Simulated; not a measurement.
Working through vertical energies of changing the electron count of C₂H₅FS₂, SMILES CSSCF

With the Python package of the program (0.2.0).

The cells in order, each with its output:

**Cell 1**
```python
import dft as az
```

**Cell 2**
```python
def single_point(molecule, charge=0, unpaired=0):
    calc = molecule.calculation().basis(gaussian='def2-SVPD').functional('cam_b3lyp')
    if charge:
        calc = calc.charge(charge)
    if unpaired:
        calc = calc.spin('collinear', total=unpaired)
    return calc.run(threads=1).report['free_energy_ev']

molecule = (
    az.Crystal.molecule()
    .atom('C', (-0.9786, 1.0516, -1.0269))
    .atom('S', (-1.4446, -0.5794, -0.4833))
    .atom('S', (0.3689, -1.4951, -0.5032))
    .atom('C', (1.1682, -0.9914, 1.1049))
    .atom('F', (1.2146, 0.3431, 1.157))
    .atom('H', (-0.371, 1.6111, -0.3227))
    .atom('H', (-0.5253, 1.0709, -2.0191))
    .atom('H', (-1.9098, 1.6971, -1.1265))
    .atom('H', (0.4669, -1.3267, 1.9755))
    .atom('H', (2.0938, -1.4325, 1.2472))
)
```

**Cell 3**
```python
# delta-SCF style differences, no relaxation
parent = single_point(molecule, 0, 0)
cation = single_point(molecule, 1, 1)
print(f'E(N)   = {parent:.5f} eV')
print(f'E(N-1) = {cation:.5f} eV  (1 unpaired)')
print(f'vertical ionisation energy {cation - parent:.3f} eV')
anion = single_point(molecule, -1, 1)
print(f'E(N+1) = {anion:.5f} eV  (1 unpaired)')
print(f'vertical electron affinity {parent - anion:.3f} eV' + ('' if anion < parent else ' (unbound in this basis)'))
print(f'fundamental gap IP - EA = {cation + anion - 2 * parent:.3f} eV')
```
Output:
```text
E(N)   = -26531.35772 eV
E(N-1) = -26522.19236 eV  (1 unpaired)
vertical ionisation energy 9.165 eV
E(N+1) = -26530.41495 eV  (1 unpaired)
vertical electron affinity -0.943 eV (unbound in this basis)
fundamental gap IP - EA = 10.108 eV
```

At this unrelaxed geometry removing an electron costs 9.17 eV and an added one is unbound in this basis (by 0.94 eV).

Total energies depend on the basis set; only differences at equal settings carry meaning. The geometry is a force-field or estimated start, not a minimum of this method, and the basis set is short of its limit. All parts are taken at fixed geometry, without zero-point energy. At an unrelaxed start these energies can be a whole eV from those at the minimum, and a small affinity can change sign. A negative electron affinity means that the anion is unbound here; its size hangs on the basis and tends to about zero as the basis grows, and so does its part in any gap built on it. It ran for 80 s on 1 thread of Arm Neoverse V1 (shared host), peak memory 0.98 GiB.
